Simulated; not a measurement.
# SiCl (quartet): inputs that go wrong

3 inputs are run for SiCl (quartet) as typed; the log has to tell whether the result can be used and what must change.

Program: an electronic-structure code, Gaussian basis. Level of theory: the settings change from run to run. These are calculated values, not measurements.

9 further runs of the same task are left out: 3 that didn't finish, 6 set aside as unsound or not needed. Runs told in other sessions of the task aren't counted.

### Step 1. What is computed

The geometry is a PBE0/def2-TZVP stationary point (not a proven minimum) of the parent state, kept for this charge and spin.

2 atoms, charge 0, spin multiplicity 4.

Atoms are counted from 1 here; the program's logs count them from 0.

Bond lengths: Si1–Cl2 2.067 Å.

### Step 2. Input 1

Input file in.yaml:

```yaml
crystal:
  periodic: [false, false, false]
  atoms:
    - {symbol: Si, position_ang: [0.000000, 0.000000, 0.000000]}
    - {symbol: Cl, position_ang: [0.000000, 0.000000, 2.067100]}
basis:
  gaussian: {orbitals: cc-pVDZ}
magnetization: {spin_polarized: false, initial_magnetization: 3}
hamiltonian: {xc: r2scan}
correlation: {method: fic_mrcisd_q, electrons: valence, active_space: {window: {electrons: 5, orbitals: 5}}}
```

On the command line:

```bash
$ dft run in.yaml --threads 1 --pin off --events-out ev --progress --plain --max-ram 2393MiB
```

Output:

```text
Error: invalid value for `correlation.active_space`: it starts from restricted Hartree–Fock orbitals; set hamiltonian.xc: hf without magnetization.spin_polarized
```

Run time: 0.03 s. Hardware: 1 thread of Arm Neoverse V1, shared host.

**Diagnosis.** The run was refused. An active space is asked on a functional's orbitals. Cure: start from Hartree-Fock.

### Step 3. Input 2

Input file in.yaml:

```yaml
crystal:
  periodic: [false, false, false]
  atoms:
    - {symbol: Si, position_ang: [0.000000, 0.000000, 0.000000]}
    - {symbol: Cl, position_ang: [0.000000, 0.000000, 2.067100]}
basis:
  gaussian: {orbitals: def2-SVP}
magnetization: {spin_polarized: false, initial_magnetization: 3}
correlation: {method: sc_nevpt2, electrons: outside_noble_gas, active_space: {window: {electrons: 5, orbitals: 5}, places: [1, 2]}}
```

Launched as before.

Output:

```text
Error: invalid value for `correlation.active_space`: name one of window, places and ras
```

Run time: 0.03 s. Hardware: 1 thread of Arm Neoverse V1, shared host.

What is wrong: The run was refused. The active space is defined twice. Cure: keep one definition.

### Step 4. Input 3

Input file in.yaml:

```yaml
crystal:
  periodic: [false, false, false]
  atoms:
    - {symbol: Si, position_ang: [0.000000, 0.000000, 0.000000]}
    - {symbol: Cl, position_ang: [0.000000, 0.000000, 2.067100]}
basis:
  gaussian: {orbitals: 6-31G}
magnetization: {spin_polarized: false, initial_magnetization: 3}
hamiltonian: {xc: pbe}
correlation: {method: sc_nevpt2, electrons: valence, active_space: {window: {electrons: 5, orbitals: 5}}}
```

The command is unchanged.

Output:

```text
Error: invalid value for `correlation.active_space`: it starts from restricted Hartree–Fock orbitals; set hamiltonian.xc: hf without magnetization.spin_polarized
```

Run time: 0.03 s. Hardware: 1 thread of Arm Neoverse V1, shared host.

What is wrong: The run was refused. An active space is asked on a functional's orbitals. Cure: start from Hartree-Fock.

### Step 5. How the runs ended

```
input                  level    ended                                                cause    time
    1  MRCISD+Q(5,5)/cc-pVDZ  refused  an active space is asked on a functional's orbitals  0.03 s
    2   NEVPT2(5,5)/def2-SVP  refused                    the active space is defined twice  0.03 s
    3      NEVPT2(5,5)/6-31G  refused  an active space is asked on a functional's orbitals  0.03 s
```

3 refused.
